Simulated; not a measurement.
First ionisation energies of B, C, N, O, F in eV. Measured values are NIST's in pymatgen's periodic table, between the lowest fine-structure levels. Functionals: unnamed code, def2-TZVPD. High levels (AFQMC by cisd_afqmc): B CCSD(T)/CBS(aug-cc-pVTZ,aug-cc-pVQZ) + [FCI - CCSD(T)]/aug-cc-pVQZ + core + X2C; C CCSD(T)/CBS(aug-cc-pVTZ,aug-cc-pVQZ) + [FCI - CCSD(T)]/aug-cc-pVQZ + core + X2C; N CCSD(T)/CBS(aug-cc-pVTZ,aug-cc-pVQZ) + [CCSDT(Q) - CCSD(T)]/aug-cc-pVQZ + [FCI - CCSDT(Q)]/aug-cc-pVTZ + core + X2C; O CCSD(T)/CBS(aug-cc-pVTZ,aug-cc-pVQZ) + [CCSDT(Q) - CCSD(T)]/aug-cc-pVQZ + [FCI - CCSDT(Q)]/aug-cc-pVTZ + core + X2C; F CCSD(T)/CBS(aug-cc-pVTZ,aug-cc-pVQZ) + [CCSDT(Q) - CCSD(T)]/aug-cc-pVQZ + [FCI - CCSDT(Q)]/aug-cc-pVDZ + core + X2C. Open shells are spin-unrestricted; no spin-orbit coupling. CBS(X,Y): correlation extrapolated as X^-3, Hartree-Fock from the larger set. A bracket is a step between two methods taken in the basis named. Functionals run without relativity, which enters their misses. Double hybrids freeze cores in their MP2 part. 'core' is core correlation in cc-pwCVTZ, 'X2C' scalar relativity in cc-pVTZ-DK, both at CCSD(T). Full CI freezes restricted core orbitals, also for open shells; the composite that ends in it estimates full CI at the basis-set limit. Where a partner has so few electrons that a lower coupled-cluster level is exact, that level stands in. The column CCSD(T)/CBS is the first term of each high level. The series is shown whole; no atom was dropped.

| atom | spins | measured | PBE | r2SCAN | B2PLYP | PBE0 | CCSD(T)/CBS | high level |
|---|---|---|---|---|---|---|---|---|
| B | doublet to singlet | 8.30 | 8.67 | 8.76 | 8.50 | 8.65 | 8.24 | 8.28 |
| C | triplet to doublet | 11.26 | 11.53 | 11.67 | 11.34 | 11.51 | 11.22 | 11.25 |
| N | quartet to triplet | 14.53 | 14.72 | 14.80 | 14.50 | 14.70 | 14.52 | 14.54 |
| O | triplet to quartet | 13.62 | 14.05 | 13.70 | 13.76 | 13.84 | 13.59 | 13.61 |
| F | doublet to triplet | 17.42 | 17.65 | 17.54 | 17.44 | 17.44 | 17.42 | 17.43 |

**Question.** Give each level's mean, mean absolute and median absolute error against the measured values, and its worst case.

**Answer.** PBE: mean +0.30, mean absolute 0.30, median absolute 0.27, worst O (+0.43); r2SCAN: mean +0.27, mean absolute 0.27, median absolute 0.27, worst B (+0.46); B2PLYP: mean +0.08, mean absolute 0.09, median absolute 0.08, worst B (+0.20); PBE0: mean +0.20, mean absolute 0.20, median absolute 0.22, worst B (+0.35); CCSD(T)/CBS: mean -0.03, mean absolute 0.03, median absolute 0.03, worst B (-0.06); high level: mean -0.00, mean absolute 0.01, median absolute 0.01, worst B (-0.02) eV.
